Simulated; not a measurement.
**How the Voigt–Reuss–Hill shear modulus of rock-salt YN moves with the method**

No measured value is used here.

```
level (code)                   value (GPa)  cell (Å³/atom)
-----------------------------  -----------  --------------
LDA                           135           14.00
PBE                           121           14.76
PBEsol                        129           14.32
r²SCAN                        129           14.67
B3LYP (VWN-RPA form)          [?]           14.92
```

Problem. Complete the blanks.

Solution. 
- B3LYP (VWN-RPA form), value (GPa): 123

LDA, PBEsol: the solid has no gap at this level, which affects its response. Each level is taken at its own relaxed cell. Cutoffs and k meshes differ between the levels. The program's density-functional and Hartree–Fock values are scalar-relativistic unless marked +SOC, with PAW data made under PBE.
